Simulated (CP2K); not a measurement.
# RM1 run of H4PNO2 (SMILES NP(O)O)

Aim: the vertical ionisation energy of H4PNO2 at RM1, from 2 runs. 

The results are computed with CP2K 2026.2.

## (1) Starting point

H4PNO2 has 8 atoms, charge 0, and is taken as a singlet. As SMILES, `NP(O)O`. Geometry: relaxed at GFN2-xTB. This is one conformer, not always the lowest.

Bond lengths: N1–P2 1.690 Å, P2–O3 1.653 Å, P2–O4 1.641 Å, N1–H5 1.008 Å, N1–H6 1.016 Å, O3–H7 0.955 Å, O4–H8 0.957 Å. Angles: N1–P2–O3 98.9°, N1–P2–O4 98.5°, O3–P2–O4 95.8°, P2–N1–H5 114.9°, P2–N1–H6 112.4°, P2–O3–H7 113.3°, P2–O4–H8 113.8°, H5–N1–H6 110.9°.

## (2) Energy and gradient at RM1

job.inp reads:

```
&global
 project job
 run_type ENERGY_FORCE
 print_level MEDIUM
&end global

&force_eval
 method Quickstep
 &dft
  charge 0
  multiplicity 1
  &qs
   method RM1
   eps_default 1.0E-10
   &se
    &coulomb
     cutoff [angstrom] 50
     rc_range [angstrom] 0
    &end coulomb
    &exchange
     cutoff [angstrom] 50
     rc_range [angstrom] 0
    &end exchange
   &end se
  &end qs
  &poisson
   periodic NONE
   poisson_solver ANALYTIC
  &end poisson
  &scf
   scf_guess ATOMIC
   eps_scf 1.0E-07
   max_scf 150
   added_mos 8
   &diagonalization
    algorithm STANDARD
   &end diagonalization
   &mixing
    method DIRECT_P_MIXING
    alpha 0.4
   &end mixing
  &end scf
  &print
   &moments
    periodic F
    reference COM
    max_moment 1
   &end moments
   &mo ON
    energies T
    occupation_numbers T
    ndigits 6
    &each
     qs_scf 0
    &end each
    add_last NUMERIC
   &end mo
   &hirshfeld OFF
   &end hirshfeld
  &end print
 &end dft
 &subsys
  &cell
   abc [angstrom] 11.2 11.9 9.6
   periodic NONE
  &end cell
  &coord
   N     -0.411250     1.237570     0.005860
   P      0.209260    -0.178600    -0.676940
   O      1.401750    -0.490970     0.424690
   O     -0.874230    -1.242940    -0.056190
   H     -1.004340     1.779220    -0.603800
   H     -0.867040     1.069230     0.897980
   H      2.211600    -0.015090     0.250000
   H     -0.665750    -2.158430    -0.241600
  &end coord
  &topology
   &center_coordinates
   &end center_coordinates
  &end topology
 &end subsys
 &print
  &forces ON
  &end forces
 &end print
&end force_eval
```

The run is started by

```
OMP_NUM_THREADS=1 cp2k.psmp -i job.inp > job.out 2>&1
```

The log of the run:

```text
CP2K| version string:                                       CP2K version 2026.2
[...]
 GLOBAL| Method name                                                        CP2K
[...]
 GLOBAL| Run type                                                   ENERGY_FORCE
[...]
 *** WARNING in qs_environment.F:2210 :: More added MOs requested than     ***
 *** available. The full set of unoccupied MOs will be used. Use           ***
 *** 'ADDED_MOS -1' to always use all available MOs and to get rid of this ***
[...]
                             - Atoms:                                          8
[...]
                             - Spherical basis functions:                     20
[...]
 Number of electrons:                                                         26
[...]
     1 P_Mix/Diag. 0.40E+00    0.0     0.76208356       -32.0809016902 -3.21E+01
[...]
    18 DIIS/Diag.  0.28E-07    0.0     0.00000010       -37.8206293089 -2.84E-14
  *** SCF run converged in    18 steps ***
  Core-core repulsion energy [eV]:                           1720.78559937744990
  Core Hamiltonian energy [eV]:                             -1720.91183059984769
  Two-electron integral energy [eV]:                        -2058.05086119629505
  Electronic energy [eV]:                                   -2749.93726119799567
  Total energy [eV]:                                        -1029.15166182054531
  Atomic reference energy [eV]:                              1022.57087558836781
  Heat of formation [kcal/mol]:                              -151.75654770227456
[...]
 SE_DIPOLE| Moment [Debye]         -0.10680145      -0.07246745       2.12241367
 SE_DIPOLE| Derivative [a.u.]       0.00000000       0.00000000       0.00000000
 ENERGY| Total FORCE_EVAL ( QS ) energy [hartree]            -37.820629308883284
 FORCES| Atomic forces [hartree/bohr]
 FORCES|   Atom     x               y               z               |f|
 FORCES|      1 -7.76849587E-03 -1.74195219E-02 -3.79924843E-03   1.94479705E-02
 FORCES|      2  8.94800171E-03  7.51949594E-03  1.46219453E-03   1.17791157E-02
 FORCES|      3 -1.92779171E-04 -7.21430441E-03 -1.32411701E-04   7.21809426E-03
 FORCES|      4  1.10137223E-03 -7.13837896E-03 -2.70217107E-04   7.22789680E-03
 FORCES|      5  9.43706283E-04  4.60048002E-03  1.90050117E-03   5.06625134E-03
 FORCES|      6  1.74668707E-03  1.21843350E-02  2.06780526E-03   1.24813763E-02
 FORCES|      7 -7.39800468E-03  2.81189212E-04 -2.35133176E-03   7.76777328E-03
 FORCES|      8  2.61951243E-03  7.18670507E-03  1.12270804E-03   7.73117381E-03
 FORCES| Sum    -2.17881269E-15  8.88178420E-16  1.19695920E-16
 FORCES| Total atomic force                                       2.35593140E-15
[...]
```

Run time: 0.27 s. Hardware: 1 thread of Arm Neoverse V1, shared host.

## (3) The doublet cation

job.inp reads:

```
&FORCE_EVAL
  METHOD Quickstep
  &DFT
    CHARGE 1
    MULTIPLICITY 2
    SPIN_POLARIZED T
    &QS
      METHOD RM1
      EPS_DEFAULT 1.0E-10
      &SE
        &COULOMB
          CUTOFF [angstrom] 50
          RC_RANGE [angstrom] 0
        &END COULOMB
        &EXCHANGE
          CUTOFF [angstrom] 50
          RC_RANGE [angstrom] 0
        &END EXCHANGE
      &END SE
    &END QS
    &POISSON
      PERIODIC NONE
      POISSON_SOLVER ANALYTIC
    &END POISSON
    &SCF
      SCF_GUESS ATOMIC
      EPS_SCF 1.0E-07
      MAX_SCF 40
      &OT ON
        MINIMIZER DIIS
        PRECONDITIONER FULL_ALL
      &END OT
      &OUTER_SCF
        EPS_SCF 1.0E-07
        MAX_SCF 5
      &END OUTER_SCF
    &END SCF
    &PRINT
      &MOMENTS
        PERIODIC F
        REFERENCE COM
        MAX_MOMENT 1
      &END MOMENTS
      &MO_CUBES
        NLUMO 3
        NHOMO -1
        WRITE_CUBE F
      &END MO_CUBES
      &HIRSHFELD OFF
      &END HIRSHFELD
    &END PRINT
  &END DFT
  &SUBSYS
    &CELL
      ABC [angstrom] 11.2 11.9 9.6
      PERIODIC NONE
    &END CELL
    &COORD
      N     -0.411250     1.237570     0.005860
      P      0.209260    -0.178600    -0.676940
      O      1.401750    -0.490970     0.424690
      O     -0.874230    -1.242940    -0.056190
      H     -1.004340     1.779220    -0.603800
      H     -0.867040     1.069230     0.897980
      H      2.211600    -0.015090     0.250000
      H     -0.665750    -2.158430    -0.241600
    &END COORD
    &TOPOLOGY
      &CENTER_COORDINATES
      &END CENTER_COORDINATES
    &END TOPOLOGY
  &END SUBSYS
  &PRINT
    &FORCES ON
    &END FORCES
  &END PRINT
&END FORCE_EVAL

&GLOBAL
  PROJECT job
  RUN_TYPE ENERGY_FORCE
  PRINT_LEVEL MEDIUM
&END GLOBAL
```

The run is started by

```
OMP_NUM_THREADS=1 cp2k.psmp job.inp > job.out
```

The log of the run:

```text
CP2K| version string:                                       CP2K version 2026.2
[...]
 GLOBAL| Method name                                                        CP2K
[...]
 GLOBAL| Run type                                                   ENERGY_FORCE
[...]
                             - Atoms:                                          8
[...]
                             - Spherical basis functions:                     20
[...]
 Number of electrons:                                                         13
[...]
     1 OT DIIS     0.15E+00    0.0     0.23767601       -32.7631685391 -3.28E+01
[...]
    14 OT DIIS     0.15E+00    0.0     0.00000004       -37.4929487006 -3.35E-12
  *** SCF run converged in    14 steps ***
  Core-core repulsion energy [eV]:                           1720.78559937744990
  Core Hamiltonian energy [eV]:                             -1687.35906210352164
  Two-electron integral energy [eV]:                        -2107.32311256015373
  Electronic energy [eV]:                                   -2741.02061838359850
  Total energy [eV]:                                        -1020.23501900614849
  Atomic reference energy [eV]:                              1022.57087558836781
  Heat of formation [kcal/mol]:                                53.86613671052987
[...]
 SE_DIPOLE| Moment [Debye]         -0.85072140      -0.22594523       4.55799812
 SE_DIPOLE| Derivative [a.u.]       0.00000000       0.00000000       0.00000000
 *** WARNING in qs_scf_post_se.F:140 :: Printing of MO cube files not ***
 *** implemented for Semi-Empirical method.                           ***
 ENERGY| Total FORCE_EVAL ( QS ) energy [hartree]            -37.492948700598554
 FORCES| Atomic forces [hartree/bohr]
 FORCES|   Atom     x               y               z               |f|
 FORCES|      1  4.79215935E-03 -3.91230778E-02 -3.85648516E-02   5.51437012E-02
 FORCES|      2 -1.40323548E-02 -8.24858232E-04  9.74822512E-02   9.84904902E-02
 FORCES|      3 -2.28574714E-02  1.67961462E-03 -5.10910483E-02   5.59962528E-02
 FORCES|      4  3.49426390E-02  1.68707656E-02 -3.42194715E-02   5.17357031E-02
 FORCES|      5 -3.41929906E-04  1.65877260E-02  2.54711990E-03   1.67856305E-02
 FORCES|      6 -2.98275021E-03  8.57193386E-03  8.01805292E-03   1.21104922E-02
 FORCES|      7  5.63589607E-03  5.34935638E-04  8.17728382E-03   9.94572528E-03
 FORCES|      8 -5.15618807E-03 -4.29703969E-03  7.65066362E-03   1.01775969E-02
 FORCES| Sum     2.77555756E-17  1.20736754E-15  9.36750677E-16
 FORCES| Total atomic force                                       1.52840066E-15
[...]
```

Wall time 1.1 s (1 thread of Arm Neoverse V1, shared host).

## (4) Outcome

At RM1:

| quantity | value |
| --- | --- |
| singlet H4PNO2: total energy | -37.82063 Eh |
| singlet H4PNO2: dipole moment | 2.13 D |
| singlet H4PNO2: HOMO energy | -9.13 eV |
| singlet H4PNO2: LUMO energy | 1.75 eV |
| singlet H4PNO2: HOMO–LUMO gap | 10.88 eV |
| singlet H4PNO2: heat of formation at this unrelaxed shape | -151.8 kcal/mol |
| singlet H4PNO2: largest force on an atom | 1.000 eV/Å |
| doublet cation: total energy | -37.49295 Eh |
| doublet cation: heat of formation at this unrelaxed shape | 53.9 kcal/mol |
| doublet cation: largest force on an atom | 5.065 eV/Å |
| vertical ionisation energy (to the doublet cation) | 8.917 eV |

In words: The vertical ionisation energy comes to 8.92 eV (206 kcal/mol). The largest force (singlet H4PNO2) is 1.00 eV/Å: the shape isn't a stationary point for this species at this level.
